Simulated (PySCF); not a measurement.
Gas-phase reaction: Al₂H₆ + 3 CH₃COOH → 2 Al(CH₃)₂OH + 4 H + 2 CO₂

Energies from PySCF, thermal terms from the rigid-rotor harmonic-oscillator model, ideal gas at 1 bar. † marks an energy on the PBE0/def2-TZVP geometry and frequencies; other levels use their own. CCSD(T) freezes the core. Open shells (unrestricted): H (multiplicity 2); the rest are closed-shell singlets. B3LYP is the form with VWN-RPA correlation. Al₂H₆, Al(CH₃)₂OH: computed as isolated molecules; such fragments, hydroxides, amides, oligomers or adducts are transient or little studied in the gas. CCSD(T) isn't extrapolated to the basis-set limit.

| level | ΔH°(298 K), kJ |
|---|---|
| B3LYP/def2-TZVP† | 516 |
| BLYP/def2-TZVP† | … |
| CCSD(T)/def2-SVP† | 534 |
| PBE/def2-SVP | … |
| PBE/def2-TZVP† | 498 |
| PBE0/def2-QZVP† | … |

Q: Fill in the missing entries.

A: 
- BLYP/def2-TZVP†, ΔH°(298 K), kJ: 480
- PBE/def2-SVP, ΔH°(298 K), kJ: 551
- PBE0/def2-QZVP†, ΔH°(298 K), kJ: 513
